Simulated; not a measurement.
HN, SMILES `[NH]` (excited singlet) (charge 0, multiplicity 1). This singlet is an excited state, 1.87 eV above the relaxed triplet at the level frozen-core CCSD(T)/cc-pV5Z.

Cartesian coordinates (Å):
SMILES: [NH]
```xyz
2

N      0.5198     0.0000     0.0000
H     -0.5198     0.0000     0.0000
```
Charge 0, multiplicity 1.

Frozen-core energies in cc-pVDZ from the program at a geometry from B3LYP-D3(BJ)/def2-TZVP; the HF reference has <S^2> = 0.00 (restricted, and unstable towards unrestricted orbitals) and the T1 diagnostic is 0.006.

```json
[
 {"level": "HF", "energy (Ha)": "-54.85764", "error against full CI (mHa)": "166.95"},
 {"level": "MP2", "energy (Ha)": "-54.97758", "error against full CI (mHa)": "47.00"},
 {"level": "CCSD", "energy (Ha)": "-55.00944", "error against full CI (mHa)": "15.14"},
 {"level": "CCSD(T)", "energy (Ha)": "-55.01628", "error against full CI (mHa)": "8.30"},
 {"level": "full CI", "energy (Ha)": "-55.02458", "error against full CI (mHa)": "0.00"}
]
```
